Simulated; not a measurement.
**What a trial cell of Zn2Sn relaxes into**

Level of theory: DFT PBE, scalar-relativistic, plane waves, PAW. Cutoff 420 eV, Γ-centred k mesh, Gaussian smearing, no spin polarisation in the final step.

Zn2Sn was placed on the cadmium chloride structure type (R-3m, No. 166), with Sn in place of Cd, Zn in place of Cl, at a guessed volume.

```
CELL_PARAMETERS angstrom
1.74638 1.00827 5.27451
-1.74638 1.00827 5.27451
0.00000 -2.01655 5.27451
ATOMIC_POSITIONS crystal
Zn 0.75000 0.75000 0.75000
Zn 0.25000 0.25000 0.25000
Sn 0.00000 0.00000 0.00000
```

Cell and atoms relax at zero pressure; the relaxation can't lower the symmetry of the start. After a coarse first stage the cell is made exact in the group found at 0.06 Å.

The zero of energy is the elements' standard structures at the same level; no fitted shifts are applied.

**Question.** Describe the relaxed structure.

**Answer.** It keeps R-3m (No. 166), but not the shape of the type it started on. Conventional cell: a = 3.381 Å, c = 18.825 Å. Zn has 3 Zn at 2.63 Å, 3 Sn at 2.98 Å and 6 Zn at 3.38 Å; around Sn lie 6 Zn at 2.98 Å and 6 Sn at 3.38 Å.

Space group R-3m:H (No. 166). a = 3.381 Å, b = 3.381 Å, c = 18.825 Å, α = 90.00°, β = 90.00°, γ = 120.00°
```csv
atom,site,symmetry,x,y,z
Zn,6c,3m,0.0000,0.0000,0.7863
Sn,3a,-3m,0.0000,0.0000,0.0000
```

**Question.** What are its volume, energy, density and gap?

**Answer.** The volume per atom is 20.71 Å³, the density is 6.67 g/cm³ and the energy over the elements is 0.15 eV/atom. The gap on the 15×15×15 mesh is 0 eV (a metal).

The final run used a 15×15×15 mesh on its 3-atom cell and 0.10 eV smearing. The k mesh leaves about 4 meV/atom of noise in metals. A structure relaxed within its symmetry needn't be a true minimum. The steps took of the order of 3 core-minutes in all.